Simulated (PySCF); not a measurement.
The scaffold ethyl-X carries different groups X. All species are isolated molecules in the gas phase. One relaxed conformer stands for each flexible species; it need not be the lowest. Strings in code marks are SMILES.

The four lowest singlet excitations (Tamm–Dancoff). These are PBE-D3(BJ)/def2-TZVP // B3LYP-D3(BJ)/def2-TZVP (PySCF) values and carry that method's errors. Excitations are Tamm–Dancoff values on a coarser integration grid. The basis has no diffuse functions, so Rydberg states are missing or too high.

| state | energy (eV) | wavelength (nm) | oscillator strength |
|---|---|---|---|
| S1 | 4.94 | 251 | 0.019 |
| S2 | 6.00 | 207 | 0.000 |
| S3 | 6.03 | 206 | 0.007 |
| S4 | 6.23 | 199 | 0.030 |

**Question.** Name which member gives these states.
A. `CCN(C)C` (C–C–N–C torsion 65°)
B. `CC[S@](C)=O` (C–C–S–O torsion 44°)
C. `CCC=O` (C–C–C–O torsion 124°)
D. `CCOC` (C–C–O–C torsion 73°)

**Answer.** A, `CCN(C)C` (C–C–N–C torsion 65°)
